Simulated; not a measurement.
**Band gap of rhombohedral A7 Bi at several levels of theory**

No measured value is used here.

| level (code) | value (eV) | cell (Å³/atom) |
|---|---|---|
| LDA+SOC | 0.00 | 35.38 |
| r²SCAN+rVV10 | 0.00 | 35.51 |
| PBE0 | 0.00 | 35.38 |
| Hartree–Fock | 4.73 | 63.46 |

Computed values are for a static lattice. Spin–orbit coupling is included only where a level's name says +SOC; with heavier elements it mostly lowers gaps and can invert bands. A gap of zero means that the bands touch or overlap; how far they overlap is not shown.  PBE0: the run warned that the count of filled bands differs between k points. Hartree–Fock: the cell comes from a level without a dispersion term, which matters for the spacing of layers, chains or molecules. Values are at the measured cell; r²SCAN+rVV10 at the level's own equilibrium cell; Hartree–Fock at the level's own equilibrium cell. Cutoffs and k meshes differ between the levels. The program's density-functional and Hartree–Fock values are scalar-relativistic unless marked +SOC, with PAW data made under PBE.

The program is a code for electronic structure.
